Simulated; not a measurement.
We consider rock-salt MgSe, described by r²SCAN-D4 (PAW).

Settings: plane-wave cutoff 500 eV, 10×10×10 k mesh, gaussian smearing 0.02 eV, scalar-relativistic PAW data made under PBE.

Cell (relaxed at this level):

MgSe is taken in the cubic space group Fm-3m (No. 225), the rock salt structure, Pearson symbol cF8. Cell: a = 5.4499 Å, b = 5.4499 Å, c = 5.4499 Å, α = 90.00°, β = 90.00°, γ = 90.00°. Mg on 4a is surrounded by 6 Se at 2.725 Å (octahedral). Se on 4b has 6 Mg at 2.725 Å (octahedral). (Neighbours: up to the widest gap in distance over summed covalent radii, below 1.35, at either atom; cation-cation and far metal-metal contacts left out.)
(The calculation used a cell of 2 atoms; values per cell refer to that cell.)

What does this level give for the band gap?


- band gap: 2.50 eV (on the SCF k mesh)

Spin–orbit coupling is not included.

The computed numbers hold no vibrational or temperature effects.
